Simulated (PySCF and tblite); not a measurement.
Results of a calculation; reference values are marked as such.
C3H8O2, numbered as in [CH3:1][O:2][CH2:3][CH2:4][OH:5].

Geometries GFN2-xTB; weights from B3LYP-D3(BJ)/pcSseg-1 (IEF-PCM, acetonitrile) energies and GFN2-xTB thermal corrections, with symmetry numbers and mirror pairs. Conformers within 3 kcal/mol (GFN2-xTB free energy) were kept, 10 at most. GIAO shieldings: B3LYP/pcSseg-1 (IEF-PCM, acetonitrile). Shifts are against TMS (¹H), TMS (¹³C) at the same level. Codes: tblite and PySCF.

Torsions listed: C1–O2–C3–C4, O2–C3–C4–O5, C3–C4–O5–H5. Of a mirror pair one member is shown.

| conformer | shape | symmetry | E(GFN2) kcal/mol | E(DFT) kcal/mol |
| --- | --- | --- | --- | --- |
| 1 | 179°, -63°, 51° | C1 (pair) | 0.00 | 0.00 |
| 2 | 80°, 58°, -40° | C1 (pair) | 0.37 | 0.78 |
| 3 | -178°, -177°, 62° | C1 (pair) | 1.59 | 1.85 |
| 4 | 180°, 180°, 180° | Cs | 2.58 | 2.38 |
| 5 | -70°, 82°, 60° | C1 (pair) | 1.50 | 2.32 |

Not shown: 4 more, 2.9 % in all.

How much do the weights at 298.15 K and the averaged shift of C4 depend on how the conformers are weighted?


```tsv
weighting	1 (%)	2 (%)	3 (%)	4 (%)	5 (%)	δ (ppm)	rms dipole (D)
DFT energy with thermal terms, symmetry and mirror images (full scheme)	72	18	5	1	1	68.8	2.85
DFT energy with symmetry and mirror images	73	20	3	1	1	68.7	2.87
bare DFT energy	72	19	3	1	1	68.7	2.86
GFN2-xTB energy with symmetry and mirror images	52	28	4	0	4	68.1	2.76
GFN2-xTB free energy	50	25	6	1	3	68.2	2.74
leading conformer alone	100	0	0	0	0	69.9	2.91
equal weights	11	11	11	11	11	69.8	2.40
full scheme, search stopped after three starts	0	95	0	0	0	63.8	2.88
```

The largest departure from the full scheme, 5.0 ppm, comes with: full scheme, search stopped after three starts.


Conformer gaps in pcSseg-1 on xTB geometries can be 2 kcal/mol off for S=O, P=O and other polar bonds.

The calculation behind this (13 atoms in its input) needed 2.8 min (wall time) on one thread of Arm Neoverse V1. The host was shared with other jobs, which can slow a run.
